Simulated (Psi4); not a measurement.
# CCSD(T)/cc-pVDZ run of C2Cl2O2 (oxalyl chloride)

What is the energy change on altering one bond length of C2Cl2O2 (oxalyl chloride) at CCSD(T)/cc-pVDZ? 

Program for the calculation: Psi4 1.11.

## (1) The molecule

The species is C2Cl2O2 (6 atoms), meant as a singlet with charge 0. SMILES: `O=C(Cl)C(=O)Cl`. Geometry: relaxed at PBE0-D4/def2-TZVP. This is one conformer, not always the lowest.

Bond lengths: O1–C2 1.178 Å, C2–Cl3 1.739 Å, C2–C4 1.549 Å, C4–O5 1.178 Å, C4–Cl6 1.739 Å. Angles: O1–C2–Cl3 124.1°, O1–C2–C4 124.2°, Cl3–C2–C4 111.7°, C2–C4–O5 124.2°, C2–C4–Cl6 111.7°, O5–C4–Cl6 124.1°.

## (2) The energy at CCSD(T)/cc-pVDZ

run.py

```python
import numpy as np
from ase.calculators.psi4 import Psi4
from ase import Atoms

mol = Atoms(['O', 'C', 'Cl', 'C', 'O', 'Cl'], positions=[
    [-0.667520, 0.058180, -1.601430],
    [-0.366670, -0.394680, -0.556790],
    [-0.691810, -2.033160, -0.075020],
    [0.367830, 0.394310, 0.556280],
    [0.677270, -0.061320, 1.597200],
    [0.680910, 2.036670, 0.079750],
])
calc = Psi4(atoms=mol, method='ccsd(t)', basis='cc-pVDZ', memory='2200MB', num_threads=1, charge=0, multiplicity=1, label='psi4-calc')
calc.psi4.set_options({'puream': True, 'e_convergence': 1e-09, 'd_convergence': 1e-08, 'scf_type': 'pk', 'num_frozen_docc': 14})
mol.calc = calc

print(f'energy: {mol.get_potential_energy():.6f} eV')
```

On the command line:

```sh
$ python run.py
```

psi4-calc.dat:

```text
[...]
  Running in c1 symmetry.
[...]
  Nuclear repulsion =  328.320572492438885
[...]
  Multiplicity = 1
[...]
  Nalpha       = 31
  Nbeta        = 31
[...]
    Number of basis functions: 92
[...]
   @RHF iter   1: -1144.28260871179396   -4.51401e-01   6.96484e-03 ADIIS/DIIS
[...]
   @RHF iter  12: -1144.46618577485492   -2.72848e-12   3.96396e-09 DIIS
[...]
    Orbital Energies [Eh]
    ---------------------
    Doubly Occupied:
       1A   -104.877041     2A   -104.877041     3A    -20.642776
       4A    -20.642773     5A    -11.451661     6A    -11.451155
       7A    -10.605211     8A    -10.605195     9A     -8.072673
      10A     -8.072673    11A     -8.069130    12A     -8.069129
      13A     -8.068798    14A     -8.068798    15A     -1.506459
      16A     -1.489540    17A     -1.179403    18A     -1.175372
      19A     -0.953255    20A     -0.783962    21A     -0.748638
      22A     -0.724407    23A     -0.677806    24A     -0.667807
      25A     -0.601569    26A     -0.561584    27A     -0.511436
      28A     -0.500271    29A     -0.490158    30A     -0.487891
      31A     -0.466552
[...]
  @RHF Final Energy: -1144.46618577485492
   => Energetics <=
    Nuclear Repulsion Energy =            328.3205724924388846
    One-Electron Energy =               -2231.3731923770242247
    Two-Electron Energy =                 758.5864341097303623
    Total Energy =                      -1144.4661857748549210
[...]
 Multipole Moments:
 ------------------------------------------------------------------------------------
     Multipole            Electronic (a.u.)      Nuclear  (a.u.)        Total (a.u.)
 ------------------------------------------------------------------------------------
 L = 1.  Multiply by 2.5417464519 to convert [e a0] to [Debye]
 Dipole X            :         -0.0104224            0.0069692           -0.0034532
 Dipole Y            :          0.0033576           -0.0022437            0.0011139
 Dipole Z            :          0.0045218           -0.0030252            0.0014966
 Magnitude           :                                                    0.0039249
[...]
      * MP2 total energy                      = -1145.354070244676905
[...]
      * CCSD total energy                     = -1145.376369888568433
[...]
      * CCSD(T) total energy                  = -1145.408759353116238
```

The script printed:

```text
energy: -31168.159906 eV
```

Wall time 2.7 min (1 thread of Intel Xeon Platinum 8259CL at 2.50GHz (Skylake/Cascade Lake), shared host); peak memory 0.61 GiB.

## (3) The distorted shape

job.inp

```
memory 2.2 GB

molecule {
  O     -0.713936     0.126524    -1.757567
  C     -0.413086    -0.326336    -0.712927
  Cl    -0.738226    -1.964816    -0.231157
  C      0.321414     0.462654     0.400143
  O      0.677270    -0.061320     1.597200
  Cl     0.634494     2.105014    -0.076387
  symmetry c1
}

set {
  basis cc-pVDZ
  puream true
  e_convergence 1e-09
  d_convergence 1e-08
  scf_type pk
  num_frozen_docc 14
}

e, wfn = energy("ccsd(t)", return_wfn=True)
```

On the command line:

```sh
$ psi4 -n 1 job.inp job.out
```

job.out:

```text
[...]
  Running in c1 symmetry.
[...]
  Nuclear repulsion =  322.366801764466970
[...]
  Multiplicity = 1
[...]
  Nalpha       = 31
  Nbeta        = 31
[...]
    Number of basis functions: 92
[...]
   @RHF iter   1: -1144.18432522578155   -7.28777e-01   7.62097e-03 DIIS/ADIIS
[...]
   @RHF iter  15: -1144.41498223294116   -3.18323e-12   7.00969e-09 DIIS
[...]
    Orbital Energies [Eh]
    ---------------------
    Doubly Occupied:
       1A   -104.897583     2A   -104.879494     3A    -20.649527
       4A    -20.642254     5A    -11.472216     6A    -11.461972
       7A    -10.624477     8A    -10.607532     9A     -8.091964
      10A     -8.088390    11A     -8.087971    12A     -8.075011
      13A     -8.071426    14A     -8.071074    15A     -1.505497
      16A     -1.384096    17A     -1.191236    18A     -1.178922
      19A     -0.963010    20A     -0.784334    21A     -0.725754
      22A     -0.717332    23A     -0.655875    24A     -0.649472
      25A     -0.569952    26A     -0.550902    27A     -0.516914
      28A     -0.498807    29A     -0.494788    30A     -0.481296
      31A     -0.477552
[...]
  @RHF Final Energy: -1144.41498223294116
   => Energetics <=
    Nuclear Repulsion Energy =            322.3668017644669703
    One-Electron Energy =               -2219.4303094741562745
    Two-Electron Energy =                 752.6485254767480910
    Total Energy =                      -1144.4149822329411563
[...]
 Multipole Moments:
 ------------------------------------------------------------------------------------
     Multipole            Electronic (a.u.)      Nuclear  (a.u.)        Total (a.u.)
 ------------------------------------------------------------------------------------
 L = 1.  Multiply by 2.5417464519 to convert [e a0] to [Debye]
 Dipole X            :         -0.0911847            0.0179297           -0.0732550
 Dipole Y            :          0.2077161           -0.0183821            0.1893340
 Dipole Z            :         -0.3286576            0.0338442           -0.2948134
 Magnitude           :                                                    0.3579505
[...]
      * MP2 total energy                      = -1145.328377993382674
[...]
      * CCSD total energy                     = -1145.345142560309114
[...]
      * CCSD(T) total energy                  = -1145.381827031722878
[...]
```

It took 2.7 min on 1 thread of Intel Xeon Platinum 8259CL at 2.50GHz (Skylake/Cascade Lake), shared host; peak memory 0.61 GiB.

## (4) Outcome

At CCSD(T)/cc-pVDZ, 14 core orbitals frozen:

```
                                                         quantity           value
                                        first shape: total energy  -1145.40876 Eh
                 first shape: HOMO energy (Hartree–Fock orbitals)       -12.70 eV
                 first shape: LUMO energy (Hartree–Fock orbitals)         0.77 eV
               first shape: HOMO–LUMO gap (Hartree–Fock orbitals)        13.47 eV
        first shape: correlation energy (14 core orbitals frozen)      -942.6 mEh
                                      first shape: (T) correction      -32.39 mEh
                                       first shape: T1 diagnostic           0.016
                                    distorted shape: total energy  -1145.38183 Eh
             distorted shape: HOMO energy (Hartree–Fock orbitals)       -12.99 eV
             distorted shape: LUMO energy (Hartree–Fock orbitals)        -0.09 eV
           distorted shape: HOMO–LUMO gap (Hartree–Fock orbitals)        12.91 eV
    distorted shape: correlation energy (14 core orbitals frozen)      -966.8 mEh
                                  distorted shape: (T) correction      -36.68 mEh
                                   distorted shape: T1 diagnostic           0.019
energy change with the C4–O5 bond stretched from 1.178 to 1.354 Å        0.733 eV
```

**Reading.** With the C4–O5 bond stretched from 1.178 to 1.354 Å the energy rises by 0.73 eV (70.7 kJ/mol). The first shape isn't relaxed at this level, so the change isn't measured from a minimum. The triples (first shape) make up 3.4 % of the correlation energy. The triples (distorted shape) make up 3.8 % of the correlation energy.
